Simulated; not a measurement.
The cluster C₄H₂⁺. The state is a doublet with charge 1. Geometry PBE-D4/def2-TZVP.

```xyz
6

C    -0.197   -0.952    0.425
C    -0.473    0.938    0.144
C    -0.641   -0.197   -0.698
C     0.580    0.196    0.750
H     1.584    0.400    1.134
H    -0.853   -0.385   -1.755
```

LC-ωPBE has ω = 0.4 bohr⁻¹. Another isomer (doublet) lies 1.92 eV lower at PBE0-D4/def2-TZVP; other spin states weren't run for this one.

Problem. Estimate the α-spin orbital energies around the gap (eV) with PBE-D4/def2-TZVP, r2SCAN-D4/def2-TZVP, PBE0-D4/def2-TZVP, LC-ωPBE/def2-TZVP, ωB97M-V/def2-TZVP.

Solution. 
```csv
orbital,PBE-D4/def2-TZVP,r2SCAN-D4/def2-TZVP,PBE0-D4/def2-TZVP,LC-ωPBE/def2-TZVP,ωB97M-V/def2-TZVP
HOMO−9,-278.52,-282.68,-287.89,-284.76,-291.06
HOMO−8,-31.91,-33.07,-34.77,-38.15,-37.36
HOMO−7,-24.11,-24.93,-26.38,-29.69,-29.02
HOMO−6,-22.76,-23.58,-25.01,-28.29,-27.56
HOMO−5,-21.13,-21.71,-23.04,-26.24,-25.55
HOMO−4,-17.97,-18.33,-19.42,-22.49,-21.69
HOMO−3,-17.71,-18.09,-19.31,-22.31,-21.68
HOMO−2,-17.70,-18.08,-19.31,-22.24,-21.66
HOMO−1,-14.75,-15.07,-16.04,-18.73,-18.21
HOMO,-13.11,-13.56,-14.59,-17.52,-16.59
LUMO,-11.04,-10.63,-9.80,-7.37,-7.50
LUMO+1,-9.72,-9.44,-8.55,-6.16,-6.30
LUMO+2,-8.63,-8.27,-7.40,-4.84,-5.00
LUMO+3,-4.41,-3.50,-3.43,-1.24,-1.88
LUMO+4,-3.91,-3.02,-2.97,-0.84,-1.52
LUMO+5,-3.70,-2.86,-2.69,-0.36,-0.94
β HOMO,-14.06,-14.25,-14.97,-17.33,-16.98
β LUMO,-11.42,-11.01,-10.32,-8.05,-8.47
```

Wall-clock times with 6 atoms in the input: PBE-D4/def2-TZVP single point, 1.2 s; PBE0-D4/def2-TZVP single point, 1.2 s; r2SCAN-D4/def2-TZVP single point, 2.2 s; LC-wPBE/def2-TZVP single point, 2.4 s; wB97M-V/def2-TZVP single point, 3.6 s. They ran on 4 threads of Arm Neoverse V2. Each time covers all that its run computed. The hosts were shared, and the program was a development build.
